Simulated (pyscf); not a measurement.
This saddle point was located with ωB97X-D3(BJ)/def2-SVP in PySCF.

```xyz
9

O     -0.7826     0.3185     1.6191
Os    -1.1255    -0.4154     0.1424
O     -1.4722    -2.0326     0.5088
O     -2.5305     0.1992    -0.5543
O      0.2553    -0.9806    -0.9329
N     -0.0830     1.2820    -0.7916
H      0.5127     0.0670    -1.1998
H     -0.6895     1.8417    -1.3931
H      0.3403     1.9148    -0.1110
```
Charge 0, spin multiplicity 1.

Surface: singlet, charge 0. Lowest wavenumbers (cm⁻¹): 977i, 129, 281, 300, 334.

### Question
Name the species on either side of this saddle.

### Answer
O=Os(=O)(=O)=O (SMILES [O]=[Os](=[O])(=[O])=[O]) + NH₃ (SMILES N) ⇌ H₂N–Os(=O)(=O)(=O)–OH (SMILES [NH2][Os](=[O])(=[O])(=[O])[OH]), an addition across a multiple bond or ene-type step read from left to right: H–N broken and N–Os, H–O formed. At ωB97M-D3(BJ)/def2-TZVP it lies +1.37 eV from the left side and +0.61 eV from the right (each side as separated species at their lowest minima found). On the reactant side the descent ends in a bound adduct, 0.46 eV under the separated species and 1.76 eV under the saddle at ωB97X-D3(BJ)/def2-TZVP. On the product side the descent ends in a point of other shape or electronic state (no frequency run), 0.46 eV over the lowest minimum found and 0.16 eV under the saddle at ωB97X-D3(BJ)/def2-TZVP. This is the saddle that the search found; another between the same sides may lie lower. Elements past Kr carry the def2 core potentials, without spin-orbit coupling.
